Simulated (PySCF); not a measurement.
Compound: C4H7N.
Numbering: `[CH:1]#[C:2][CH2:3][CH2:4][NH2:5]` (hydrogens: H6 on C1; H7, H8 on C3; H9, H10 on C4; H11, H12 on N5)

Method: PBE0-D3(BJ)/def2-SVP geometry optimisation, gas phase in PySCF 2.14.0; density fitting, grid level 1; the optimiser is geomeTRIC in internal coordinates, started from an MMFF94s structure with every atom displaced at random (about 0.03 Å).

Step 0: E = -5737.6856 eV
```
atom  x, y, z in Å  |  force x, y, z in eV/Å
C1      2.2694   -1.0190   -0.5998   -8.225   8.010   5.012
C2      1.4202   -0.1791   -0.1210    4.010  -3.833  -1.970
C3      0.4363    0.7843    0.4722    6.827   0.819   1.364
C4     -0.8518    0.5488    0.0447   -8.837  -0.621   1.033
N5     -1.5197   -0.7101    0.5845    1.742   1.493   0.732
H6      2.8846   -1.6146   -1.0533    3.752  -3.641  -2.615
H7      0.6021    0.7387    1.5898   -0.534  -0.027  -0.737
H8      0.8306    1.8232    0.1865   -0.671  -1.056   0.200
H9     -1.5771    1.3957    0.4512    1.440  -1.215  -0.884
H10    -1.0227    0.4959   -1.0062    0.518   0.620  -1.510
H11    -2.4521   -0.8709    0.2301    0.013   0.107  -0.413
H12    -0.9043   -1.4756    0.3605   -0.035  -0.655  -0.211
```

Step 1: E = -5738.9233 eV
```
atom  x, y, z in Å  |  force x, y, z in eV/Å
C1      2.1402   -0.9965   -0.5989    0.057   0.239   0.000
C2      1.4581   -0.1602   -0.0335   -0.045  -0.269  -0.271
C3      0.5055    0.8121    0.5330    0.580  -0.089  -0.553
C4     -0.9117    0.5461    0.0168   -1.946  -0.279   1.333
N5     -1.4711   -0.7019    0.5910    0.989   0.856   0.348
H6      2.7895   -1.6769   -1.1459   -0.315   0.255   0.362
H7      0.5728    0.7691    1.6382   -0.354  -0.020  -0.191
H8      0.8544    1.8311    0.2403   -0.267  -0.348   0.073
H9     -1.6152    1.3720    0.3603    0.855  -0.525  -0.322
H10    -1.0013    0.5056   -1.0744    0.616   0.406  -0.424
H11    -2.3844   -0.9210    0.2111    0.033  -0.048  -0.213
H12    -0.8213   -1.4620    0.4012   -0.203  -0.177  -0.141
```

**Question.** Estimate the geometry and energy of step 2. (The exact step hangs on the optimiser's Hessian estimate; all steps are aligned on step 1, rigid shifts and turns removed.)

**Answer.** E = -5739.0743 eV, largest force 0.537 eV/Å
```
atom  x, y, z in Å  |  force x, y, z in eV/Å
C1      2.1255   -0.9998   -0.5970    0.386  -0.240  -0.222
C2      1.4300   -0.1663   -0.0651   -0.383   0.239   0.120
C3      0.4889    0.7994    0.5005    0.290   0.013  -0.080
C4     -0.9371    0.5473    0.0384   -0.252  -0.436   0.187
N5     -1.4237   -0.6973    0.6128    0.119   0.327   0.007
H6      2.7850   -1.6975   -1.0870   -0.103   0.049   0.117
H7      0.5190    0.7443    1.5997   -0.006  -0.003   0.064
H8      0.8064    1.8157    0.2196    0.016   0.047  -0.021
H9     -1.5765    1.3656    0.3936   -0.049   0.169   0.096
H10    -0.9768    0.5794   -1.0657    0.112   0.046  -0.157
H11    -2.3355   -0.9196    0.2278   -0.078  -0.139  -0.027
H12    -0.7897   -1.4539    0.3617   -0.050  -0.072  -0.084
```

The energy changes by -0.1510 eV. The first-order estimate −F·Δx gives -0.2796 eV and the mean of the old and new forces, exact on a quadratic surface, -0.1497 eV. The step makes an angle of 62° with the force vector and moves no atom by more than 0.078 Å.

What follows is the cost of the whole optimisation. Time: 29 s; peak memory 0.42 GiB. Hardware: one thread, Intel Xeon Platinum 8488C (x86_64), shared host with 192 logical CPUs at a one-minute load of 38.
